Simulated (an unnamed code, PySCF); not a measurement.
Constitutional and geometric isomers with formula C4H6. Gas-phase values, no solvent. Strings in code marks are SMILES.

Quantity: vertical ionisation energy (energy after one electron is removed minus that of the parent at the parent's geometry), in eV.

Level 1: frozen-core MP2/cc-pVQZ // CAM-B3LYP-D3(BJ)/def2-TZVP (unnamed code)
Level 2: B3LYP/6-31G* // CAM-B3LYP-D3(BJ)/def2-TZVP (PySCF)
Level 3: PBE/6-31G* // CAM-B3LYP-D3(BJ)/def2-TZVP (PySCF)
Level 4: HF/6-31G* // CAM-B3LYP-D3(BJ)/def2-TZVP (PySCF)

```tsv
species	level 1	level 2	level 3	level 4
`C=C1CC1`	10.08	9.53	9.52	8.23
`C1[C@H]2C[C@@H]12`	9.70	9.15	9.05	8.14
```
